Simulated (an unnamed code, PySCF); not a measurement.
System: C5H11O (charge 0, doublet). It need not be the lowest isomer of its formula. SMILES: [CH2][C@H](O)CCC
Structure (B3LYP-D3(BJ)/def2-TZVP (unnamed code) minimum search):
```xyz
17

C     -2.6721    -0.6243    -0.3515
C     -1.4561     0.0546     0.2723
C     -0.1870    -0.1534    -0.5516
C      1.0518     0.5132     0.0592
C      2.2558     0.3732    -0.7955
O      1.2539    -0.0978     1.3422
H     -2.5196    -1.7031    -0.4338
H     -3.5695    -0.4610     0.2481
H     -2.8686    -0.2414    -1.3563
H     -1.2916    -0.3264     1.2813
H     -1.6453     1.1286     0.3728
H     -0.3294     0.2458    -1.5600
H      0.0225    -1.2221    -0.6574
H      0.8251     1.5811     0.1956
H      2.5144     1.1286    -1.5246
H      2.7944    -0.5658    -0.8024
H      2.0817     0.2385     1.7025
```
Charge 0, spin multiplicity 2.


Wanted: enthalpy of formation at 298 K (from the atomisation energy, B3LYP-D3(BJ)/def2-TZVP harmonic zero-point and thermal terms from PySCF, and the atoms' enthalpies of formation in the G2/97 table; no spin-orbit terms, and no core term in the frozen-core levels), in kcal/mol. Cores are frozen in the correlated levels unless marked. Open shells are spin-unrestricted. Spin-orbit coupling is left out. No relativistic terms. The coupled-cluster limit lacks core correlation, which all-electron functionals hold. Basis-set limits of correlation are two-point, X^-3; Hartree-Fock from the larger set. [CCSD(T)-MP2]/basis is that difference in the basis named.

```
level                                                     program  enthalpy of formation at 298 K (kcal/mol)
-------------------------------------------------  --------------  -----------------------------------------
BLYP-D4/def2-TZVPD                                unnamed + dftd4                                      -16.7
r2SCAN/def2-TZVPD                                         unnamed                                      -27.2
BHLYP/def2-TZVPD                                          unnamed                                       23.9
r2SCAN0/def2-TZVPD                                        unnamed                                       -9.9
B2PLYP-D3(BJ)/def2-TZVPD                          unnamed + dftd3                                       -8.5
B2PLYP-D4/def2-TZVPD                              unnamed + dftd4                                       -7.8
CCSD/6-31G                                                unnamed                                      200.5
CCSD/6-31G*                                               unnamed                                      124.3
CCSD(T)/6-31G*                                            unnamed                                      112.8
RI-MP2/CBS(cc-pVTZ,cc-pVQZ)+[CCSD(T)-MP2]/cc-pVTZ         unnamed                                      -24.3
```
